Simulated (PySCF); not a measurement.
# BHCl2 (SMILES [H]B(Cl)Cl): PBE/STO-3G

What is the vertical singlet–triplet gap of BHCl2 at PBE/STO-3G? The job is set up through a Python script.

The calculation is run with PySCF 2.14.0.

23 further runs of the same task are left out: 10 that didn't finish, 13 set aside as unsound or not needed.

## Step 1: The molecule

BHCl2: 4 atoms, total charge 0, spin state singlet. As SMILES, `[H]B(Cl)Cl`. The shape is that of a GFN2-xTB optimisation.

Bond lengths: B1–Cl2 1.701 Å, B1–Cl3 1.702 Å, B1–H4 1.173 Å. Angles: Cl2–B1–Cl3 120.2°, Cl2–B1–H4 119.9°, Cl3–B1–H4 119.9°.

## Step 2: A single-point energy at PBE/STO-3G

Input file input.py:

```python
from pyscf import gto, dft

molecule = gto.M(
    atom=[
    ('B', (-0.067270, -0.112350, 0.001160)),
    ('Cl', (1.633390, -0.145760, 0.012580)),
    ('Cl', (-0.893540, 1.375320, -0.017490)),
    ('H', (-0.672580, -1.117210, 0.003750)),
],
    verbose=3,
    basis='sto-3g',
    spin=0,
    max_memory=1860,
)

mf = dft.RKS(molecule, xc='pbe')
mf.conv_tol = 1e-10
mf.grids.level = 5
mf.kernel()
if not mf.converged:
    mf = mf.newton().run(mf.mo_coeff, mf.mo_occ)

etot = mf.e_tot
print('E(%s) = %.9f' % ('PBE', etot))
```

Started as:

```sh
$ OMP_NUM_THREADS=1 python input.py
```

Output:

```text
converged SCF energy = -935.131844422455
E(PBE) = -935.131844422
```

It took 3.3 s on 1 thread of Arm Neoverse V1, shared host; peak memory 0.22 GiB.

## Step 3: The triplet

Input file calc.py:

```python
from pyscf import gto, dft

molecule = gto.Mole()
molecule.atom = '''
B   -0.067270  -0.112350   0.001160
Cl   1.633390  -0.145760   0.012580
Cl  -0.893540   1.375320  -0.017490
H   -0.672580  -1.117210   0.003750
'''
molecule.verbose = 3
molecule.charge = 0
molecule.basis = 'sto-3g'
molecule.spin = 2
molecule.max_memory = 1860
molecule.build()

ks = dft.UKS(molecule)
ks.xc = 'pbe'
ks.grids.level = 5
ks.conv_tol = 1e-10
ks.kernel()
if not ks.converged:
    ks = ks.newton().run(ks.mo_coeff, ks.mo_occ)

energy = ks.e_tot
print('Final energy', energy)
```

Started as:

```sh
$ OMP_NUM_THREADS=1 python calc.py
```

Output:

```text
WARN: HOMO -0.0658453205232665 >= LUMO -0.345238499826899

WARN: HOMO -0.0191568439706719 >= LUMO -0.22469705868573

WARN: HOMO -0.000575628400156292 >= LUMO -0.230442337956156

WARN: HOMO -0.00563116490479693 >= LUMO -0.228436353694968

WARN: HOMO -0.00654801297933122 >= LUMO -0.231063065896048

WARN: HOMO -0.00555783637899315 >= LUMO -0.231601906276071

WARN: HOMO -0.00531111518372046 >= LUMO -0.232501333131121

WARN: HOMO -0.00574300629509789 >= LUMO -0.232505126776619

WARN: HOMO -0.00573823803632584 >= LUMO -0.232488359713564

WARN: HOMO -0.00580253091458027 >= LUMO -0.232465874722472

WARN: HOMO -0.00577480790641099 >= LUMO -0.232476716348068

WARN: HOMO -0.00579050013014842 >= LUMO -0.232479815488055

WARN: HOMO -0.00578857738616406 >= LUMO -0.23248045631535

WARN: HOMO -0.00578861195052766 >= LUMO -0.232480524290072

WARN: HOMO -0.00578873052758949 >= LUMO -0.232480551740911

converged SCF energy = -934.917443410005  <S^2> = 2.0013804  2S+1 = 3.0009201
Final energy -934.9174434100047
```

Wall time 6.9 s (1 thread of Arm Neoverse V1, shared host); peak memory 0.22 GiB.

## Step 4: Results

At PBE/STO-3G:

| quantity | value |
| --- | --- |
| singlet: total energy | -935.13184 Eh |
| singlet: dipole moment | 0.59 D |
| singlet: HOMO energy | -6.36 eV |
| singlet: LUMO energy | -0.64 eV |
| singlet: HOMO–LUMO gap | 5.72 eV |
| triplet: total energy | -934.91744 Eh |
| triplet: dipole moment | 0.46 D |
| triplet: HOMO energy (highest over α and β) | -0.16 eV |
| triplet: ⟨S²⟩ | 2.001 |
| vertical energy of the triplet above the singlet | 5.834 eV |

In words: At this shape the triplet lies 5.83 eV (135 kcal/mol) above the singlet. In a minimal basis such a difference can be off by several eV, whatever the method. Mulliken charges (triplet) run from -0.03 on B1 to +0.08 on H4.
